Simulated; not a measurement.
# C2H5: levels of theory, part 2 of 2

Aim: for C2H5, compare levels of theory; the runs are relaxing the atoms, harmonic vibrations and single point.

DFT unrestricted B3LYP+D3(BJ), Gaussian basis def2-TZVP, and further levels as typed in the inputs.

**8. Single point: unrestricted B3LYP, Gaussian basis def2-TZVP**

It takes the final geometry of step 2.

Contents of input.yaml:

```yaml
crystal:
  periodic: [false, false, false]
  atoms:
    - { symbol: C, position_ang: [-0.61310665, 0.09346092, 0.00828615] }
    - { symbol: C, position_ang: [0.85243399, -0.12120048, -0.06655259] }
    - { symbol: H, position_ang: [-1.16186711, -0.63261628, -0.59618062] }
    - { symbol: H, position_ang: [-0.89460075, 1.0963106, -0.32150148] }
    - { symbol: H, position_ang: [-0.99045591, -0.01169458, 1.03733908] }
    - { symbol: H, position_ang: [1.26421429, -1.11508782, -0.17415352] }
    - { symbol: H, position_ang: [1.54338214, 0.69082764, 0.11276299] }
magnetization:
  spin_polarized: true
  initial_magnetization: 1
basis:
  gaussian: { orbitals: def2-TZVP }
hamiltonian:
  xc: { name: B3LYP }
```

Started as:

```console
$ dft run input.yaml --threads 4 --pin off --max-ram 16384MiB --backend cpu --events-out ev --progress --plain --runs-dir out
```

Log:

```text
Warning: RAYON_NUM_THREADS=4 ignored (pool sized by the plan → 4); use --threads N
Engine: dft, x86_64-unknown-linux-gnu
Functional definition: B3LYP
  parameter a0 = 0.2
  parameter ax = 0.72
  parameter ac = 0.81
  exchange = (1 - a0 - ax)*slater_x + ax*b88_x + a0*exact_x
  correlation = (1 - ac)*vwn_rpa_c + ac*lyp_c
580 factors; their error is unknown
mean field evaluation 1: about -2148.5150 eV, gradient 3.7e1 eV
mean field evaluation 2: about -2145.3830 eV, gradient 4.3e1 eV
mean field evaluation 4: about -2154.9517 eV, gradient 5.3e-1 eV
mean field evaluation 8: about -2154.9386 eV, gradient 2.8e-1 eV
mean field evaluation 16: about -2154.9388 eV, gradient 8.3e-6 eV
mean field -2154.93881871 eV, -79.1925409176 hartree, gradient 8.4e-6 eV, S^2 0.753997; 0 other end points of the search recorded, 0 dependent functions left out
reference -2154.93903429 eV, -79.1925488401 hartree; 9, 8 occupied and 83, 84 virtual orbitals, 580 factors
Total energy: -2154.93903429 eV, -79.1925488401 hartree
```

Wall time 0.52 s (4 threads of AMD EPYC 7R13 (Zen 3), shared host); peak memory 0.14 GiB.

**9. Single point: unrestricted B3LYP+D3(BJ), Gaussian basis def2-TZVP**

It takes the final geometry of step 2.

Changes to input.yaml since step 8:

```diff
@@ -17 +17,2 @@
   xc: { name: B3LYP }
+  dispersion: d3bj
```

Started as:

```console
$ dft run input.yaml --threads 4 --pin off --max-ram 16384MiB --backend cpu --events-out ev --progress --plain --runs-dir out
```

Log, cut to the lines that bear on the results:

```text
Warning: RAYON_NUM_THREADS=4 ignored (pool sized by the plan → 4); use --threads N
[... 7 set-up lines as earlier in the session ...]
580 factors; their error is unknown
mean field evaluation 1: about -2148.5150 eV, gradient 3.7e1 eV
mean field evaluation 2: about -2145.3830 eV, gradient 4.3e1 eV
mean field evaluation 4: about -2154.9517 eV, gradient 5.3e-1 eV
mean field evaluation 8: about -2154.9386 eV, gradient 2.8e-1 eV
mean field evaluation 16: about -2154.9388 eV, gradient 8.3e-6 eV
mean field -2154.93881871 eV, -79.1925409176 hartree, gradient 8.4e-6 eV, S^2 0.753997; 0 other end points of the search recorded, 0 dependent functions left out
reference -2154.93903429 eV, -79.1925488401 hartree; 9, 8 occupied and 83, 84 virtual orbitals, 580 factors
Total energy: -2155.06517660 eV, -79.1971844845 hartree
```

It took 0.53 s on 4 threads of AMD EPYC 7R13 (Zen 3), shared host; peak memory 0.15 GiB.

**10. Single point: unrestricted PBE0, Gaussian basis def2-TZVP**

It takes the final geometry of step 2.

Changes to input.yaml since step 9:

```diff
@@ -16,3 +16,2 @@
 hamiltonian:
-  xc: { name: B3LYP }
-  dispersion: d3bj
+  xc: pbe0
```

Started as:

```console
$ dft run input.yaml --threads 4 --pin off --max-ram 16384MiB --backend cpu --events-out ev --progress --plain --runs-dir out
```

Log:

```text
Warning: RAYON_NUM_THREADS=4 ignored (pool sized by the plan → 4); use --threads N
[... 1 set-up line as earlier in the session ...]
Functional definition: PBE0
  parameter a = 0.25
[... 2 set-up lines as earlier in the session ...]
  exchange = (1 - a)*pbe_x(kappa = kappa, mu = beta*pi^2/3) + a*exact_x
[... 1 set-up line as earlier in the session ...]
580 factors; their error is unknown
mean field evaluation 1: about -2146.7343 eV, gradient 3.3e1 eV
mean field evaluation 2: about -2145.6478 eV, gradient 3.5e1 eV
mean field evaluation 4: about -2151.9503 eV, gradient 3.8e-1 eV
mean field evaluation 8: about -2151.9409 eV, gradient 4.6e-2 eV
mean field evaluation 16: about -2151.9409 eV, gradient 8.5e-6 eV
mean field -2151.94093262 eV, -79.0823706360 hartree, gradient 8.5e-6 eV, S^2 0.755009; 0 other end points of the search recorded, 0 dependent functions left out
reference -2151.94095695 eV, -79.0823715299 hartree; 9, 8 occupied and 83, 84 virtual orbitals, 580 factors
Total energy: -2151.94095695 eV, -79.0823715299 hartree
```

It took 0.5 s on 4 threads of AMD EPYC 7R13 (Zen 3), shared host; peak memory 0.15 GiB.

**11. Single point: unrestricted wB97X-V, Gaussian basis def2-TZVP**

It takes the final geometry of step 2.

Changes to input.yaml since step 10:

```diff
@@ -16,2 +16,2 @@
 hamiltonian:
-  xc: pbe0
+  xc: { name: wB97X-V }
```

Started as:

```console
$ dft run input.yaml --threads 4 --pin off --max-ram 16384MiB --backend cpu --events-out ev --progress --plain --runs-dir out
```

Log, cut to the lines that bear on the results:

```text
Warning: RAYON_NUM_THREADS=4 ignored (pool sized by the plan → 4); use --threads N
[...]
Functional definition: wB97X-V
[...]
      + integral(e_c_pw_opposite_spin*poly(b97_u_opposite, cos0, cos1)) + vv10(b, c)
580 factors; their error is unknown
183 factors; integrals over basis functions are off by at most 1.5e-5 eV
[...]
mean field -2153.95866678 eV, -79.1565209984 hartree, gradient 3.4e-5 eV, S^2 0.753651; 0 other end points of the search recorded, 0 dependent functions left out
reference -2153.95866554 eV, -79.1565209530 hartree; 9, 8 occupied and 83, 84 virtual orbitals, 580 factors
Total energy: -2153.95866554 eV, -79.1565209530 hartree
```

It took 1.5 s on 4 threads of AMD EPYC 7R13 (Zen 3), shared host; peak memory 0.22 GiB.

**12. Single point: unrestricted B3LYP, Gaussian basis def2-SVP**

It takes the final geometry of step 2.

Changes to input.yaml since step 11:

```diff
@@ -14,4 +14,4 @@
 basis:
-  gaussian: { orbitals: def2-TZVP }
+  gaussian: { orbitals: def2-SVP }
 hamiltonian:
-  xc: { name: wB97X-V }
+  xc: { name: B3LYP }
```

Started as:

```console
$ dft run input.yaml --threads 4 --pin off --max-ram 16384MiB --backend cpu --events-out ev --progress --plain --runs-dir out
```

Log, cut to the lines that bear on the results:

```text
Warning: RAYON_NUM_THREADS=4 ignored (pool sized by the plan → 4); use --threads N
[... 7 set-up lines as earlier in the session ...]
606 factors; their error is unknown
mean field evaluation 1: about -2147.7559 eV, gradient 3.0e1 eV
mean field evaluation 2: about -2146.4822 eV, gradient 3.3e1 eV
mean field evaluation 4: about -2152.4427 eV, gradient 3.7e-1 eV
mean field evaluation 8: about -2152.4323 eV, gradient 1.4e-1 eV
mean field evaluation 16: about -2152.4324 eV, gradient 3.0e-5 eV
mean field -2152.43244349 eV, -79.1004333272 hartree, gradient 3.0e-5 eV, S^2 0.753763; 0 other end points of the search recorded, 0 dependent functions left out
reference -2152.43261868 eV, -79.1004397653 hartree; 9, 8 occupied and 44, 45 virtual orbitals, 606 factors
Total energy: -2152.43261868 eV, -79.1004397653 hartree
```

It took 0.38 s on 4 threads of AMD EPYC 7R13 (Zen 3), shared host; peak memory 0.12 GiB.

**13. Single point: MP2 on unrestricted Hartree-Fock, Gaussian basis cc-pVTZ-PP-on-I, cc-pVTZ**

It takes the final geometry of step 2.

Changes to input.yaml since step 12:

```diff
@@ -14,4 +14,6 @@
 basis:
-  gaussian: { orbitals: def2-SVP }
+  gaussian: { orbitals: cc-pVTZ-PP-on-I_cc-pVTZ.json }
 hamiltonian:
-  xc: { name: B3LYP }
+  xc: hf
+correlation:
+  method: mp2
```

Started as:

```console
$ dft run input.yaml --threads 4 --pin off --max-ram 16384MiB --backend cpu --events-out ev --progress --plain --runs-dir out
```

Log:

```text
Warning: RAYON_NUM_THREADS=4 ignored (pool sized by the plan → 4); use --threads N
[... 4 set-up lines as earlier in the session ...]
718 factors; integrals over basis functions are off by at most 1.1e-3 eV
mean field evaluation 1: about -2137.7627 eV, gradient 1.7e1 eV
mean field evaluation 2: about -2137.7620 eV, gradient 1.7e1 eV
mean field evaluation 4: about -2139.5267 eV, gradient 2.0e0 eV
mean field evaluation 8: about -2139.5727 eV, gradient 1.2e-3 eV
mean field -2139.57269381 eV, -78.6278462431 hartree, gradient 2.6e-6 eV, S^2 0.763339; 0 other end points of the search recorded, 0 dependent functions left out
2 core orbitals not correlated: weight in the atoms' cores, before any rotation towards them, 1.000 or more for the frozen orbitals, at most 0.000 for the correlated occupied ones
reference -2139.57269381 eV, -78.6278462431 hartree; 7, 6 occupied and 121, 122 virtual orbitals, 718 factors
second order -8.99821142 eV of doubles, -0.00000000 eV of singles
Total energy: -2148.57090524 eV, -78.9585244138 hartree
```

Run time: 0.62 s. Hardware: 4 threads of AMD EPYC 7R13 (Zen 3), shared host; peak memory 0.18 GiB.

**14. Single point: CCSD(T) on unrestricted Hartree-Fock, Gaussian basis cc-pVTZ-PP-on-I, cc-pVTZ**

It takes the final geometry of step 2.

Changes to input.yaml since step 13:

```diff
@@ -18,2 +18,2 @@
 correlation:
-  method: mp2
+  method: ccsd_t
```

Started as:

```console
$ dft run input.yaml --threads 4 --pin off --max-ram 16384MiB --backend cpu --events-out ev --progress --plain --runs-dir out
```

Log, cut to the lines that bear on the results:

```text
Warning: RAYON_NUM_THREADS=4 ignored (pool sized by the plan → 4); use --threads N
[...]
[... 1 set-up line as earlier in the session ...]
[...]
718 factors; integrals over basis functions are off by at most 1.1e-3 eV
[...]
mean field -2139.57269381 eV, -78.6278462431 hartree, gradient 2.6e-6 eV, S^2 0.763339; 0 other end points of the search recorded, 0 dependent functions left out
2 core orbitals not correlated: weight in the atoms' cores, before any rotation towards them, 1.000 or more for the frozen orbitals, at most 0.000 for the correlated occupied ones
reference -2139.57269381 eV, -78.6278462431 hartree; 7, 6 occupied and 121, 122 virtual orbitals, 718 factors
second order -8.99821142 eV of doubles, -0.00000000 eV of singles
cycle   1  -9.58867046 eV  change   -5.9e-1 eV  update   5.7e-2
[...]
cycle   9  -9.86604213 eV  change    8.1e-6 eV  update   1.2e-5
[...]
perturbative correction -0.32738458 eV, -0.0120311614 hartree
Total energy: -2149.76612052 eV, -79.0024477652 hartree
```

Wall time 4.4 s (4 threads of AMD EPYC 7R13 (Zen 3), shared host); peak memory 0.99 GiB.

**15. Single point: CCSD(T) on unrestricted Hartree-Fock, Gaussian basis cc-pVQZ-PP-on-I, cc-pVQZ**

It takes the final geometry of step 2.

Changes to input.yaml since step 14:

```diff
@@ -14,3 +14,3 @@
 basis:
-  gaussian: { orbitals: cc-pVTZ-PP-on-I_cc-pVTZ.json }
+  gaussian: { orbitals: cc-pVQZ-PP-on-I_cc-pVQZ.json }
 hamiltonian:
```

Started as:

```console
$ dft run input.yaml --threads 4 --pin off --max-ram 16384MiB --backend cpu --events-out ev --progress --plain --runs-dir out
```

Log, cut to the lines that bear on the results:

```text
Warning: RAYON_NUM_THREADS=4 ignored (pool sized by the plan → 4); use --threads N
[...]
[... 1 set-up line as earlier in the session ...]
[...]
1484 factors; integrals over basis functions are off by at most 1.2e-3 eV
[...]
mean field -2139.71443749 eV, -78.6330552273 hartree, gradient 2.2e-6 eV, S^2 0.763479; 0 other end points of the search recorded, 0 dependent functions left out
2 core orbitals not correlated: weight in the atoms' cores, before any rotation towards them, 1.000 or more for the frozen orbitals, at most 0.000 for the correlated occupied ones
reference -2139.71443749 eV, -78.6330552273 hartree; 7, 6 occupied and 251, 252 virtual orbitals, 1484 factors
second order -9.56578874 eV of doubles, -0.00000000 eV of singles
cycle   1  -10.03680531 eV  change   -4.7e-1 eV  update   5.8e-2
[...]
cycle   9  -10.32314661 eV  change    8.3e-6 eV  update   1.4e-5
[...]
perturbative correction -0.36098999 eV, -0.0132661373 hartree
Total energy: -2150.39857408 eV, -79.0256900051 hartree
```

Run time: 42 s. Hardware: 4 threads of AMD EPYC 7R13 (Zen 3), shared host; peak memory 9.6 GiB.

**16. The runs side by side**

The summary covers parts 1 to 2.

| step | level | energy above the lowest (eV) | charge | 2S+1 typed | ⟨S²⟩ | dipole (D) | time |
| --- | --- | --- | --- | --- | --- | --- | --- |
| 2 | unrestricted B3LYP+D3(BJ), Gaussian basis def2-TZVP | 0.000 | 0 | 2 | 0.75 | 0.31 | 3.7 s |
| 3 | unrestricted B3LYP+D3(BJ), Gaussian basis def2-TZVP | 0.000 | 0 | 2 | 0.75 | 0.31 | 8.8 s |
| 4 | unrestricted Hartree-Fock, Gaussian basis def2-TZVP | n/a | 0 | 2 | 0.76 | n/a | 0.26 s |
| 5 | unrestricted LDA, Gaussian basis def2-TZVP | n/a | 0 | 2 | 0.75 | n/a | 0.33 s |
| 6 | unrestricted PBE, Gaussian basis def2-TZVP | n/a | 0 | 2 | 0.75 | n/a | 0.5 s |
| 7 | unrestricted r2SCAN, Gaussian basis def2-TZVP | n/a | 0 | 2 | 0.76 | n/a | 0.88 s |
| 8 | unrestricted B3LYP, Gaussian basis def2-TZVP | n/a | 0 | 2 | 0.75 | n/a | 0.52 s |
| 9 | unrestricted B3LYP+D3(BJ), Gaussian basis def2-TZVP | 0.000 | 0 | 2 | 0.75 | n/a | 0.53 s |
| 10 | unrestricted PBE0, Gaussian basis def2-TZVP | n/a | 0 | 2 | 0.76 | n/a | 0.5 s |
| 11 | unrestricted wB97X-V, Gaussian basis def2-TZVP | n/a | 0 | 2 | 0.75 | n/a | 1.5 s |
| 12 | unrestricted B3LYP, Gaussian basis def2-SVP | n/a | 0 | 2 | 0.75 | n/a | 0.38 s |
| 13 | MP2 on unrestricted Hartree-Fock, Gaussian basis cc-pVTZ-PP-on-I, cc-pVTZ | n/a | 0 | 2 | 0.76 | n/a | 0.62 s |
| 14 | CCSD(T) on unrestricted Hartree-Fock, Gaussian basis cc-pVTZ-PP-on-I, cc-pVTZ | n/a | 0 | 2 | 0.76 | n/a | 4.4 s |
| 15 | CCSD(T) on unrestricted Hartree-Fock, Gaussian basis cc-pVQZ-PP-on-I, cc-pVQZ | n/a | 0 | 2 | 0.76 | n/a | 42 s |

Energies compare only among runs of one formula, size, charge, level and basis; each such set counts from its lowest member.

```
                     quantity             value
harmonic frequencies (step 3)  106 to 3246 cm⁻¹
   zero-point energy (step 3)          1.609 eV
```

In step 3 all modes are real: a minimum.
